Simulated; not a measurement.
Molecule: methanedithione, CS2 (charge 0, singlet). SMILES: C([S-])#[S+]
Coordinates optimised at B3LYP-D3(BJ)/def2-TZVP:
```
C
S 1 1.5527
S 1 1.5527 2 180.00
```

Computed values are from the program. Cores are frozen in the correlated levels unless marked. UHF or UKS for open shells. Spin-orbit coupling is left out. No relativistic terms. Basis-set limits of correlation are two-point, X^-3; Hartree-Fock from the larger set. [CCSD(T)-MP2]/basis is that difference in the basis named.

```json
{
  "atomisation energy De": "278.2 kcal/mol at CCSD(T)/CBS(cc-pV(T+d)Z,cc-pV(Q+d)Z)",
  "vertical electron affinity (to the doublet; negative means unbound)": "-0.01 eV at RI-MP2/CBS(aug-cc-pV(T+d)Z,aug-cc-pV(Q+d)Z)+[CCSD(T)-MP2]/aug-cc-pV(T+d)Z",
  "total_energy": "-833.5833 Eh at CCSD(T)/CBS(cc-pV(T+d)Z,cc-pV(Q+d)Z)",
  "dipole_moment": "0.00 D at CCSD(T)/aug-cc-pV(D+d)Z",
  "T1 diagnostic": "0.020 at CCSD/cc-pV(Q+d)Z",
  "measured enthalpy of formation, 298 K": "27.9 kcal/mol (CRC Handbook, as tabulated in the package chemicals; older table, unchecked)",
  "measured_dipole_moment": "0.00 D (NIST CCCBDB, as tabulated in the package chemicals; older table, unchecked)"
}
```
